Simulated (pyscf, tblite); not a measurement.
# Routes from `[OH][Si]([Cl])([Cl])[Cl]` + `[H]` [doublet]

Candidate steps break at most two bonds and form at most two. Each was searched with GFN2-xTB (tblite) first. Structures and frequencies: ωB97X-D3(BJ)/def2-SVP in PySCF. Energies: ωB97M-D3(BJ)/def2-TZVP, kcal/mol, from the separated reactants, doublet surface; ΔG‡ with ideal gas, 1 atm, RRHO with modes under 100 cm⁻¹ raised to 100, one conformer, R ln 2 for chiral ones without a mode under 150 cm⁻¹.

```json
[
 {"products": "•O–Si(Cl)(Cl)–Cl + H₂", "type": "hydrogen abstraction", "ΔE‡": "21.2", "ΔE": "+18.7", "ΔG‡ 298 K": "26.2", "ΔG‡ 900 K": "40.4", "ν‡ (cm⁻¹)": "778i"},
 {"products": "HO–Si•(Cl)–Cl + HCl", "type": "atom transfer", "ΔE‡": "22.6", "ΔE": "+8.5", "ΔG‡ 298 K": "29.0", "ΔG‡ 900 K": "42.2", "ν‡ (cm⁻¹)": "706i"}
]
```

Candidates for which no direct saddle was found, with how the search ended (this doesn't prove that none exists):
- O + Cl–SiH(Cl)–Cl + H: search ended without exactly one imaginary mode

Plain bond fissions and candidates not yet searched are not listed, and one of them may be faster. Each barrier is that of the saddle found; lower ones may exist.
